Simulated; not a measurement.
Results of r²SCAN (PAW) for 1T (CdI2-type) HfSe2.

Run with plane-wave cutoff 560 eV, 12×12×6 k mesh (along the axes of the cell as run), Fermi–Dirac smearing 0.01 eV, scalar-relativistic PAW data made under PBE.

Cell (measured lattice):

```
CELL_PARAMETERS angstrom
      3.74800     0.00000     0.00000
     -1.87400     3.24586     0.00000
      0.00000     0.00000     6.15900
ATOMIC_POSITIONS crystal
  Hf 0.00000 0.00000 0.00000
  Se 0.33333 0.66667 0.25283
  Se 0.66667 0.33333 0.74717
```

Task: Give the computed band gap and smallest direct gap on the k points sampled.

Result: 
band gap: 0.77 eV
smallest direct gap on the k points sampled: 1.74 eV

Note: cell and atoms aren't relaxed at this level (pressure 1.3 GPa).

Spin–orbit coupling is not included.

Static lattice: no zero-point or thermal effects.

Computing time: very roughly 50 core-seconds.

The program is an electronic-structure code.
